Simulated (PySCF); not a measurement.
Gas-phase reaction: 3 AlH₃ + 3 CH₃Cl + 2 C₄H₆ (cyclic) ⇌ 3 Al(CH₃)₂Cl + CH₃C(CH₃)₂CH₃

Computed with PySCF and rigid-rotor harmonic-oscillator thermochemistry at 1 bar. † marks an energy on the PBE0/def2-TZVP geometry and frequencies; other levels use their own. CCSD(T) freezes the core. All species are closed-shell singlets. AlH₃, Al(CH₃)₂Cl: computed as isolated molecules; such fragments, hydroxides, amides, oligomers or adducts are transient or little studied in the gas. CCSD(T) isn't extrapolated to the basis-set limit.

CCSD(T)/def2-SVP† gives ΔH°(298 K) = -1348 kJ.

Question: What do BLYP/def2-TZVP†, M06-2X/def2-TZVP†, PBE0/def2-TZVP give?

Answer: BLYP/def2-TZVP†: -1260 kJ; M06-2X/def2-TZVP†: -1440 kJ; PBE0/def2-TZVP: -1373 kJ. For scale, ΔH°(298 K) is -1348 kJ at this level, -1389 kJ at ωB97M-V/def2-TZVP†, and runs from -1451 to -1260 kJ over the 17 levels computed.
